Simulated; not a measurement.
For Li3Bi (Fm-3m, No. 225; structure not from a measured cell), LDA (plane waves, PAW) gives:

```
Property                                 Value
------------------------------  --------------
equilibrium lattice constant a         6.538 Å
formation enthalpy              -0.616 eV/atom
```

Task: What does r²SCAN (PAW) give for the same quantities?

Result: 
- lattice constant a: 6.702 Å (goes up by 2.5 %)
- formation enthalpy: -0.625 eV/atom (moves by -0.009 eV/atom)

Changes are worked out from the printed values.

Unless a cell is named, each level is at its own relaxed cell (LDA 17.47, r²SCAN 18.81 Å³/atom).

Levels without +SOC leave out spin–orbit coupling, which shifts energies and cells of such heavy elements.

Caveats: the relaxation could not lower the start's symmetry, so the cell can be a saddle point above a distorted one (LDA, r²SCAN). The program's density-functional and Hartree–Fock values are scalar-relativistic unless marked +SOC, with PAW data made under PBE.
